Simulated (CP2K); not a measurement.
# BSi2H5 (SMILES B[Si][SiH3]) at GFN1-xTB

What is the energy difference between two shapes of BSi2H5 at GFN1-xTB? 

The results are computed with CP2K 2026.2.

### Step 1. The molecule

BSi2H5: 8 atoms, total charge 0, spin state triplet. SMILES: `B[Si][SiH3]`. Geometry: relaxed at GFN2-xTB.

Bond lengths: B1–Si2 1.900 Å, Si2–Si3 2.285 Å, B1–H4 1.175 Å, B1–H5 1.178 Å, Si3–H6 1.474 Å, Si3–H7 1.474 Å, Si3–H8 1.476 Å. Angles: B1–Si2–Si3 141.2°, Si2–B1–H4 121.9°, Si2–B1–H5 120.1°, Si2–Si3–H6 115.5°, Si2–Si3–H7 115.3°, Si2–Si3–H8 108.9°, H4–B1–H5 117.9°, H6–Si3–H7 105.0°, H6–Si3–H8 105.6°, H7–Si3–H8 105.7°.

### Step 2. Energy and forces at GFN1-xTB

The input, calc.inp:

```
&GLOBAL
  PROJECT calc
  RUN_TYPE ENERGY_FORCE
  PRINT_LEVEL MEDIUM
&END GLOBAL

&FORCE_EVAL
  METHOD QS
  &DFT
    CHARGE 0
    MULTIPLICITY 3
    UKS T
    &QS
      METHOD XTB
      EPS_DEFAULT 1.0E-10
      &XTB
        GFN_TYPE 1
        CHECK_ATOMIC_CHARGES F
      &END XTB
    &END QS
    &POISSON
      PERIODIC NONE
      POISSON_SOLVER ANALYTIC
    &END POISSON
    &SCF
      SCF_GUESS ATOMIC
      EPS_SCF 1.0E-07
      MAX_SCF 80
      &DIAGONALIZATION
        ALGORITHM STANDARD
      &END DIAGONALIZATION
      &MIXING
        METHOD BROYDEN_MIXING
        ALPHA 0.4
        NBUFFER 8
      &END MIXING
    &END SCF
    &PRINT
      &MOMENTS
        PERIODIC F
        REFERENCE COM
        MAX_MOMENT 1
      &END MOMENTS
      &MO ON
        ENERGIES T
        OCCUPATION_NUMBERS T
        NDIGITS 6
        &EACH
          QS_SCF 0
        &END EACH
        ADD_LAST NUMERIC
      &END MO
      &HIRSHFELD OFF
      &END HIRSHFELD
    &END PRINT
  &END DFT
  &SUBSYS
    &CELL
      ABC [angstrom] 20.2 20.6 20.9
      PERIODIC NONE
    &END CELL
    &COORD
      B     -1.214800     1.179280    -1.509830
      Si    -0.509170    -0.340700    -0.613990
      Si     0.886490    -0.907610     1.104050
      H     -1.955700     1.078350    -2.416250
      H     -0.913400     2.263890    -1.161740
      H      0.479260    -0.429380     2.437030
      H      2.283890    -0.465610     0.950980
      H      0.943430    -2.378220     1.209760
    &END COORD
    &TOPOLOGY
      &CENTER_COORDINATES
      &END CENTER_COORDINATES
    &END TOPOLOGY
  &END SUBSYS
  &PRINT
    &FORCES ON
    &END FORCES
  &END PRINT
&END FORCE_EVAL
```

Started as:

```
$ OMP_NUM_THREADS=1 cp2k.psmp -i calc.inp -o calc.out
```

Output:

```text
CP2K| version string:                                       CP2K version 2026.2
[...]
 GLOBAL| Method name                                                        CP2K
[...]
 GLOBAL| Run type                                                   ENERGY_FORCE
[...]
                             - Atoms:                                          8
[...]
                             - Spherical basis functions:                     32
[...]
 Number of electrons:                                                          9
[...]
     1 NoMix/Diag. 0.40E+00    0.0     0.14785340        -7.6114878220 -7.61E+00
[...]
    80 Broy./Diag. 0.40E+00    0.0     0.00000005        -7.6257586189  2.71E-08
  *** SCF run converged in    80 steps ***
[...]
 TB_DIPOLE| Moment [Debye]         -0.21962244      -0.38762057      -0.25799064
 TB_DIPOLE| Derivative [a.u.]       0.00000000       0.00000000       0.00000000
[...]
 ENERGY| Total FORCE_EVAL ( QS ) energy [hartree]             -7.625758608538506
 FORCES| Atomic forces [hartree/bohr]
 FORCES|   Atom     x               y               z               |f|
 FORCES|      1  4.20131059E-03 -3.89927189E-03  5.22868455E-03   7.75850978E-03
 FORCES|      2 -1.57476129E-03 -9.02959053E-03 -1.75119865E-03   9.33167054E-03
 FORCES|      3  3.48591380E-03  3.18368917E-03  4.17677080E-03   6.30340273E-03
 FORCES|      4 -5.60991990E-03  5.45117705E-04 -6.89890989E-03   8.90860889E-03
 FORCES|      5  4.69150369E-04  1.04176426E-02  3.91122610E-04   1.04355333E-02
 FORCES|      6  1.96903657E-03 -2.75981856E-03 -2.40703403E-03   4.15782592E-03
 FORCES|      7 -2.81814935E-03 -2.69268652E-03  1.52139196E-03   4.18415582E-03
 FORCES|      8 -1.22580770E-04  4.23491803E-03 -2.60827334E-04   4.24471291E-03
 FORCES| Sum     9.61145226E-17 -1.20563282E-16  2.52619106E-17
 FORCES| Total atomic force                                       1.56242345E-16
[...]
```

Wall time 2 s (1 thread of Intel Xeon Platinum 8259CL at 2.50GHz (Skylake/Cascade Lake), shared host); peak memory 0.19 GiB.

### Step 3. The distorted shape, same level

The input, molecule.inp:

```
&GLOBAL
  PROJECT molecule
  RUN_TYPE ENERGY_FORCE
  PRINT_LEVEL MEDIUM
&END

&FORCE_EVAL
  METHOD QS
  &DFT
    CHARGE 0
    MULTIPLICITY 3
    LSD T
    &QS
      METHOD XTB
      EPS_DEFAULT 1.0E-10
      &XTB
        GFN_TYPE 1
        CHECK_ATOMIC_CHARGES F
      &END
    &END
    &POISSON
      PERIODIC NONE
      POISSON_SOLVER ANALYTIC
    &END
    &SCF
      SCF_GUESS ATOMIC
      EPS_SCF 1.0E-07
      MAX_SCF 80
      &DIAGONALIZATION
        ALGORITHM STANDARD
      &END
      &MIXING
        METHOD BROYDEN_MIXING
        ALPHA 0.4
        NBUFFER 8
      &END
    &END
    &PRINT
      &MOMENTS
        PERIODIC F
        REFERENCE COM
        MAX_MOMENT 1
      &END
      &MO ON
        ENERGIES T
        OCCUPATION_NUMBERS T
        NDIGITS 6
        &EACH
          QS_SCF 0
        &END
        ADD_LAST NUMERIC
      &END
      &HIRSHFELD OFF
      &END
    &END
  &END
  &SUBSYS
    &CELL
      ABC [angstrom] 19.9 20.7 21
      PERIODIC NONE
    &END
    &COORD
      B     -1.239762     1.245058    -1.509504
      Si    -0.587130    -0.342055    -0.660116
      Si     0.742821    -0.904182     1.070814
      H     -1.700216     1.091445    -2.504773
      H     -1.062467     2.329582    -1.125522
      H      0.498897    -0.446858     2.540503
      H      2.220961    -0.400023     0.950889
      H      1.054715    -2.386058     1.293009
    &END
    &TOPOLOGY
      &CENTER_COORDINATES
      &END
    &END
  &END
  &PRINT
    &FORCES ON
    &END
  &END
&END
```

Started as:

```
$ OMP_NUM_THREADS=1 cp2k.psmp -i molecule.inp > molecule.out 2>&1
```

Output:

```text
CP2K| version string:                                       CP2K version 2026.2
[...]
 GLOBAL| Method name                                                        CP2K
[...]
 GLOBAL| Run type                                                   ENERGY_FORCE
[...]
                             - Atoms:                                          8
[...]
                             - Spherical basis functions:                     32
[...]
 Number of electrons:                                                          9
[...]
     1 NoMix/Diag. 0.40E+00    0.0     0.15794712        -7.5987915562 -7.60E+00
[...]
    37 Broy./Diag. 0.40E+00    0.0     0.00000009        -7.6135936723 -1.64E-08
  *** SCF run converged in    37 steps ***
[...]
 TB_DIPOLE| Moment [Debye]         -0.81354721      -0.24141348      -0.81559175
 TB_DIPOLE| Derivative [a.u.]       0.00000000       0.00000000       0.00000000
[...]
 ENERGY| Total FORCE_EVAL ( QS ) energy [hartree]             -7.613593677674314
 FORCES| Atomic forces [hartree/bohr]
 FORCES|   Atom     x               y               z               |f|
 FORCES|      1  2.08269137E-02 -9.21677914E-03  3.61868256E-02   4.27574052E-02
 FORCES|      2 -5.13152276E-03 -2.37350275E-03 -6.95259573E-03   8.96128498E-03
 FORCES|      3  3.66676237E-02 -2.01295892E-03  3.81165819E-02   5.29286354E-02
 FORCES|      4 -2.21770083E-02 -2.63063270E-03 -4.29287807E-02   4.83902898E-02
 FORCES|      5  5.27815082E-04  1.34716522E-02  4.78076741E-03   1.43045356E-02
 FORCES|      6  5.18267162E-04 -6.93114159E-03 -2.16491170E-02   2.27374930E-02
 FORCES|      7 -2.26126891E-02 -6.27088845E-03 -1.57498085E-03   2.35188927E-02
 FORCES|      8 -8.61939948E-03  1.59642514E-02 -5.97870059E-03   1.91022572E-02
 FORCES| Sum    -3.29597460E-17  7.28583860E-17  3.20923843E-17
 FORCES| Total atomic force                                       8.61661790E-17
[...]
```

Wall time 1.6 s (1 thread of Intel Xeon Platinum 8259CL at 2.50GHz (Skylake/Cascade Lake), shared host); peak memory 0.19 GiB.

### Step 4. Results

At GFN1-xTB:

| quantity | value |
| --- | --- |
| first shape: total energy | -7.62576 Eh |
| first shape: dipole moment (from atomic charges alone) | 0.51 D |
| first shape: HOMO energy (highest over α and β) | -9.05 eV |
| first shape: dispersion energy | -6.19 kJ/mol |
| first shape: largest force on an atom | 0.537 eV/Å |
| distorted shape: total energy | -7.61359 Eh |
| distorted shape: dipole moment (from atomic charges alone) | 1.18 D |
| distorted shape: HOMO energy (highest over α and β) | -9.22 eV |
| distorted shape: dispersion energy | -6.20 kJ/mol |
| distorted shape: largest force on an atom | 2.722 eV/Å |
| energy change with the atoms displaced | 0.331 eV |

With the atoms displaced the energy rises by 0.33 eV (7.6 kcal/mol). The first shape isn't relaxed at this level, so the change isn't measured from a minimum. The largest force (first shape) is 0.54 eV/Å: the shape isn't a stationary point for this species at this level. The dipole (first shape) comes from point charges on the atoms alone, without atomic dipoles, so it is partial. The dipole (distorted shape) comes from point charges on the atoms alone, without atomic dipoles, so it is partial.
